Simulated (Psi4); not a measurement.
# CH5OSi (SMILES CO[SiH2]) at UB2PLYP/6-311+G(d,p) (density fitting for correlation)

Aim: the vertical doublet–quartet gap of CH5OSi at UB2PLYP/6-311+G** (density fitting for correlation), from 2 runs. 

The calculation is run with Psi4 1.11.

1 further run of the same task is left out (set aside as unsound or not needed).

## (1) Starting point

The species is CH5OSi (8 atoms), meant as a doublet with charge 0. SMILES: `CO[SiH2]`. The coordinates come from a PBE0-D4/def2-TZVP relaxation. This is one conformer, not always the lowest.

Bond lengths: C1–O2 1.409 Å, O2–Si3 1.645 Å, C1–H4 1.091 Å, C1–H5 1.096 Å, C1–H6 1.095 Å, Si3–H7 1.488 Å, Si3–H8 1.499 Å. Angles: C1–O2–Si3 123.9°, O2–C1–H4 108.2°, O2–C1–H5 111.7°, O2–C1–H6 111.1°, O2–Si3–H7 105.9°, O2–Si3–H8 109.8°, H4–C1–H5 108.6°, H4–C1–H6 108.6°, H5–C1–H6 108.7°, H7–Si3–H8 111.1°.

## (2) The energy at UB2PLYP/6-311+G(d,p) (density fitting for correlation)

Input file input.in:

```
memory 1600 mb

molecule {
  0 2
  C
  O 1 R2
  Si 2 R3 1 A3
  H 1 R4 2 A4 3 D4
  H 1 R5 4 A5 2 D5
  H 1 R6 4 A6 5 D6
  H 3 R7 2 A7 1 D7
  H 3 R8 7 A8 2 D8

  R2 = 1.408845
  R3 = 1.644974
  A3 = 123.85395
  R4 = 1.09109
  A4 = 108.17473
  D4 = 164.14075
  R5 = 1.096244
  A5 = 108.58947
  D5 = 121.36005
  R6 = 1.094718
  A6 = 108.59482
  D6 = 118.01067
  R7 = 1.488236
  A7 = 105.9307
  D7 = -166.78305
  R8 = 1.49858
  A8 = 111.12299
  D8 = -119.2082
  symmetry c1
  no_reorient
  no_com
}

set globals {
  basis                6-311+G**
  reference            uks
  puream               true
  e_convergence        1e-09
  d_convergence        1e-08
  scf_type             pk
  dft_radial_points    99
  dft_spherical_points 590
  num_frozen_docc      7
  maxiter              200
}

result, w = energy("b2plyp", return_wfn=True)
```

On the command line:

```console
$ psi4 -n 1 input.in input.out
```

input.out:

```text
[...]
  Running in c1 symmetry.
[...]
  Nuclear repulsion =  109.472986338292316
[...]
  Multiplicity = 2
[...]
  Nalpha       = 17
  Nbeta        = 16
[...]
    Number of basis functions: 104
[...]
   @UKS iter   1:  -405.29774968176207   -5.06166e-01   5.92686e-03 ADIIS/DIIS
[...]
   @UKS iter  12:  -405.45202600276934   -1.76783e-11   8.80338e-09 DIIS
[...]
   @S^2 Observed:                7.522878042E-01
[...]
    Orbital Energies [Eh]
    ---------------------
    Alpha Occupied:
       1A    -67.245087     2A    -19.730777     3A    -10.669790
       4A     -5.648464     5A     -3.907113     6A     -3.901982
       7A     -3.900254     8A     -1.170699     9A     -0.799977
      10A     -0.626445    11A     -0.540817    12A     -0.533790
      13A     -0.513675    14A     -0.418680    15A     -0.399034
      16A     -0.379120    17A     -0.252495
    Alpha Virtual:
      18A      0.027859    19A      0.034491    20A      0.050167
      21A      0.060931    22A      0.061831    23A      0.083780
      24A      0.087895    25A      0.101316    26A      0.125318
[...]
  @UKS Final Energy:  -405.45202600276934
   => Energetics <=
    Nuclear Repulsion Energy =            109.4729863382923156
    One-Electron Energy =                -776.3372077507227687
    Two-Electron Energy =                 279.0143873736274713
    DFT Exchange-Correlation Energy =     -17.6021919639664013
    Empirical Dispersion Energy =           0.0000000000000000
    VV10 Nonlocal Energy =                  0.0000000000000000
    Total Energy =                       -405.4520260027693439
[...]
 Multipole Moments:
 ------------------------------------------------------------------------------------
     Multipole            Electronic (a.u.)      Nuclear  (a.u.)        Total (a.u.)
 ------------------------------------------------------------------------------------
 L = 1.  Multiply by 2.5417464519 to convert [e a0] to [Debye]
 Dipole X            :          1.2054511           -1.1681279            0.0373231
 Dipole Y            :         -0.3950422            0.1586106           -0.2364316
 Dipole Z            :          2.4653692           -2.9478318           -0.4824626
 Magnitude           :                                                    0.5385750
[...]
```

Wall time 53 s (1 thread of Intel Xeon at 2.70GHz, shared host); peak memory 0.68 GiB.

## (3) The quartet, same level

Input file calc.py:

```python
import psi4

psi4.set_memory(1600000000)
psi4.set_num_threads(1)
psi4.set_output_file('run.log', False)

m = psi4.geometry("""
0 4
C     -0.51362756     2.04241600     0.64382969
O     -0.36963043     0.21637364    -1.28822630
Si    -0.00642507    -2.82721926    -0.77081929
H     -0.21353905     3.89869397    -0.20201172
H      0.93276882     1.73628036     2.09495038
H     -2.37406293     2.02257387     1.54825261
H      0.66291592    -3.95840931    -3.25713195
H      2.05583305    -3.23861263     1.12589883
units au
symmetry c1
no_reorient
no_com
""")

psi4.set_options({
    'basis': '6-311+G**',
    'reference': 'uks',
    'puream': True,
    'e_convergence': 1e-09,
    'd_convergence': 1e-08,
    'scf_type': 'pk',
    'dft_radial_points': 99,
    'dft_spherical_points': 590,
    'num_frozen_docc': 7,
    'maxiter': 200,
})

energy_value = psi4.energy("B2PLYP", molecule=m)
print('E =', round(energy_value, 9))
```

On the command line:

```console
$ python calc.py
```

run.log:

```text
[...]
  Running in c1 symmetry.
[...]
  Nuclear repulsion =  109.472985498490573
[...]
  Multiplicity = 4
[...]
  Nalpha       = 18
  Nbeta        = 15
[...]
    Number of basis functions: 104
[...]
   @UKS iter   1:  -404.87537464048125   -8.37881e-02   7.24529e-03 ADIIS/DIIS
[...]
   @UKS iter  32:  -405.19024597775081   -2.30216e-11   7.39346e-09 DIIS
[...]
   @S^2 Observed:                3.758190434E+00
[...]
    Orbital Energies [Eh]
    ---------------------
    Alpha Occupied:
       1A    -67.255981     2A    -19.922702     3A    -10.736092
       4A     -5.661002     5A     -3.919956     6A     -3.916222
       7A     -3.911466     8A     -1.348940     9A     -0.895420
      10A     -0.724946    11A     -0.693939    12A     -0.645327
      13A     -0.556546    14A     -0.524389    15A     -0.500951
      16A     -0.413459    17A     -0.277049    18A     -0.096000
    Alpha Virtual:
      19A      0.013025    20A      0.039445    21A      0.041895
      22A      0.045268    23A      0.068881    24A      0.076107
      25A      0.084715    26A      0.104012    27A      0.108787
[...]
  @UKS Final Energy:  -405.19024597775081
   => Energetics <=
    Nuclear Repulsion Energy =            109.4729854984905728
    One-Electron Energy =                -774.1304639796726406
    Two-Electron Energy =                 277.0030163618304755
    DFT Exchange-Correlation Energy =     -17.5357838583991708
    Empirical Dispersion Energy =           0.0000000000000000
    VV10 Nonlocal Energy =                  0.0000000000000000
    Total Energy =                       -405.1902459777508057
[...]
 Multipole Moments:
 ------------------------------------------------------------------------------------
     Multipole            Electronic (a.u.)      Nuclear  (a.u.)        Total (a.u.)
 ------------------------------------------------------------------------------------
 L = 1.  Multiply by 2.5417464519 to convert [e a0] to [Debye]
 Dipole X            :          4.8956954           -5.0648440           -0.1691485
 Dipole Y            :         26.5798649          -25.1350583            1.4448067
 Dipole Z            :         16.7629782          -15.9243442            0.8386340
 Magnitude           :                                                    1.6791023
[...]
```

Standard output:

```text
E = -405.328966061
```

It took 2.2 min on 1 thread of Intel Xeon at 2.70GHz, shared host; peak memory 0.68 GiB.

## (4) Results

At UB2PLYP/6-311+G** (density fitting for correlation), 7 core orbitals frozen:

```
                                                         quantity          value
                                            doublet: total energy  -405.59774 Eh
doublet: HOMO energy (SCF part's orbitals) (highest over α and β)       -6.87 eV
 doublet: LUMO energy (SCF part's orbitals) (lowest over α and β)       -1.07 eV
                                                    doublet: ⟨S²⟩          0.752
                                            quartet: total energy  -405.32897 Eh
quartet: HOMO energy (SCF part's orbitals) (highest over α and β)       -2.61 eV
                                                    quartet: ⟨S²⟩          3.758
                 vertical energy of the quartet above the doublet       7.314 eV
```

At this shape the quartet lies 7.31 eV (169 kcal/mol) above the doublet.
